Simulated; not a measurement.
Input file:

```yaml
crystal:
  periodic: [false, false, false]
  atoms:
    - {symbol: W, position_ang: [-0.000251, -0.010438, 0.000352]}
    - {symbol: H, position_ang: [-0.001084, 0.922220, 1.387399]}
    - {symbol: H, position_ang: [0.046880, 0.981530, -1.451614]}
basis:
  gaussian: {orbitals: def2-SVPD}
correlation: {method: fic_mrcisd_q, electrons: outside_noble_gas, active_space: {window: {electrons: 2, orbitals: 2}, states: [{multiplicity: 1, weights: [1, 1]}], root: 5}}
```

```sh
$ dft run in.yaml --threads 1 --pin off --events-out ev --progress --plain --max-ram 2393MiB
```

(1) How does this run end?

Answers

(1) Refused. The input was made wrong on purpose (root beyond the states), so the run isn't a sound calculation of what was asked.
```
Error: the active space averages no state 5, counted from zero
```

Timing: the calculation behind this (3 atoms in its input) lasted 0.03 s of wall time on one thread of Arm Neoverse N1. The host was shared, so the time is rough. The program was a development build.
